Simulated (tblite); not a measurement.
Compound: C4H3ClS.
Atom-mapped SMILES: `[Cl:1][c:2]1[cH:3][cH:4][cH:5][s:6]1` (hydrogens: H7 on C3; H8 on C4; H9 on C5)

All values are computed: GFN2-xTB (tblite) harmonic vibrations without scaling, gas phase. The method is semi-empirical: single wavenumbers can be off by several per cent or more.

Harmonic wavenumbers (cm⁻¹): 202.7, 240.3, 405.4, 423.9, 521.4, 644.8, 721.6, 739.4, 808.9, 841.7, 843.2, 944.7, 1072.2, 1086.7, 1179.4, 1334.7, 1448.3, 1541.9, 3137.1, 3150.6, 3170.1.

A = 5388, B = 1881, C = 1394 MHz; mass 117.964 u (most abundant isotopes); point group Cs, symmetry number 1.

**Question.** Zero-point energy?

**Answer.** Half the sum of the wavenumbers: 12229 cm⁻¹ = 34.97 kcal/mol.

**Question.** Give the ideal-gas entropy at 200 K and 1 bar in the rigid-rotor, harmonic-oscillator model (classical rotation).

**Answer.** Translation 38.25, rotation 26.33, vibration 3.99: S = 68.6 cal/(mol K).

**Question.** And Cp and H(200 K) − H(0)?

**Answer.** Cp = 15.65 cal/(mol K), of which vibrations give 7.71 (their classical limit is 21 R = 41.7); H(200 K) − H(0) = 2.14 kcal/mol without the zero-point energy, 0.55 from vibrations.

**Question.** Which modes carry the vibrational entropy at 200 K?

**Answer.** 202.7 cm⁻¹: 1.40; 240.3 cm⁻¹: 1.13; 405.4 cm⁻¹: 0.44; 423.9 cm⁻¹: 0.40; 521.4 cm⁻¹: 0.23; 644.8 cm⁻¹: 0.11 cal/(mol K); the other 15 give 0.28 together.

**Question.** How do the functions run with temperature in this model?

**Answer.** 
```
 T (K)  S (cal/(mol K))  Cp (cal/(mol K))  H − H(0) (kcal/mol)  G − H(0) (kcal/mol)  ln q(vib)
   150             64.5              12.8                 1.43                -8.24       0.31
   250             72.4              18.7                 3.00               -15.10       1.00
298.15             75.9              21.5                 3.97               -18.67       1.41
   400             83.0              26.7                 6.43               -26.76       2.40
   600             95.2              33.6                12.52               -44.62       4.53
   900            110.0              39.3                23.54               -75.51       7.70
```

q(vib) and H(0) count from the zero-point level.

Hindered rotation and anharmonicity are outside this model.

Timing: the GFN2-xTB harmonic vibrations run behind this (9 atoms in its input) took 0.34 s on one thread of Arm Neoverse N1, with a peak memory of 0.18 GiB. The host was shared with other jobs, which can slow a run.
